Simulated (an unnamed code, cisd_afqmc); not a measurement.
Species: PH2, charge 0, doublet. PH2 (SMILES [PH2], doublet).
wB97X-D3(BJ)/def2-SVP geometry:
```
P
H 1 1.4289
H 1 1.4289 2 91.93
```
Charge 0, spin multiplicity 2.

Total energies in cc-pV(Q+d)Z, 7 correlated electrons, 5 frozen orbitals. Radicals and triplets start from unrestricted determinants; spin-orbit coupling is neglected. Cores are frozen in correlated methods. No relativity. The Monte Carlo rows (phaseless AFQMC, CISD trial, step 0.005/hartree) carry one-sigma bars that omit the constraint's bias. Outlying blocks are dropped, and bars are widened where a walk drifts. Over all cases where full CI ran beside it in this data, AFQMC minus full CI had a median of +0.1 mEh and passed +0.4 mEh in a tenth of the cases.

```
method         program         energy (Eh)  minus AFQMC/CISD (mEh)
----------  ----------  ------------------  ----------------------
HF             unnamed          -341.89205             179.7 ± 0.2
MP2            unnamed          -342.03939              32.3 ± 0.2
CCSD           unnamed          -342.06447               7.3 ± 0.2
CCSD(T)        unnamed          -342.07088               0.8 ± 0.2
AFQMC/CISD  cisd_afqmc  -342.0717 ± 0.0002                     0.0
```

The unnamed code is a first-principles code.
